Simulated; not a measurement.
Compare A (`C#COC`) with its isomer B (`O=C1CC1`).

Isolated molecules relaxed with PBE0-D4/def2-TZVP; ΔE leaves out vibrations. CCSD(T)/CBS is the MP2 limit (def2-TZVPP, def2-QZVPP) plus CCSD(T) − MP2 in def2-TZVPP, frozen cores. This one scheme is used for every species. DFT in def2-TZVPP. B3LYP here is the variant with VWN-RPA as its local correlation; programs differ in this.

A:

```xyz
8

C    -0.513    1.983    0.391
C    -0.534    0.785    0.454
O    -0.580   -0.502    0.542
C     0.364   -1.192   -0.285
H    -0.506    3.044    0.346
H     0.183   -0.956   -1.336
H     0.204   -2.253   -0.103
H     1.381   -0.909   -0.009
```

B:

Z-matrix (Å, degrees):
```
C
C 1 1.461
C 1 1.559 2 57.8
H 1 1.085 2 118.8 3 106.2
H 1 1.085 2 118.8 3 -106.2
O 2 1.191 1 147.8 3 180.0
H 3 1.085 1 117.6 2 -108.2
H 3 1.085 1 117.6 2 108.2
```

(1) Which is lower in electronic energy at CCSD(T)/CBS, and by how much? (Estimate.)

(2) Give E(B) − E(A) in kcal/mol with B2PLYP, HF/def2-TZVPP, CCSD(T)/def2-TZVPP, MP2/def2-TZVPP, ωB97M-V, B3LYP-D4, r2SCAN-D4. (Best estimate.)

Largest T1 diagnostic: 0.014.

## Answers

(1) The calculation gave: B, by 21.7 kcal/mol.

(2) Computed: B2PLYP -21.7, HF/def2-TZVPP -19.1, CCSD(T)/def2-TZVPP -22.4, MP2/def2-TZVPP -22.6, ωB97M-V -24.3, B3LYP-D4 -22.2, r2SCAN-D4 -26.9. None reverses the order clearly.

In def2-TZVPP, CCSD(T) changes the Hartree–Fock value by −3.2 kcal/mol (the triples alone add −0.2 kcal/mol) and MP2 changes it by −3.4 kcal/mol. At CCSD(T), def2-SVP lies −3.7 kcal/mol from the extrapolated value and def2-TZVPP −0.7 kcal/mol.

Wall-clock times of runs on species here (8 atoms): PBE0-D4/def2-TZVPP single point (2 runs), 1.1 to 3.8 s each on 2 to 4 threads; r2SCAN-D4/def2-TZVPP single point (2 runs), 2 to 8 s each on 2 to 4 threads; PBE0-D4/def2-TZVP relaxation (2 runs), 8 to 30 s each on 2 to 4 threads; CCSD(T)/def2-QZVPP single point, 71 s on one NVIDIA H100 GPU, with 2 threads. The processor was Arm Neoverse V2 (where recorded). Some hosts and some GPUs were shared, and the program was a development build.
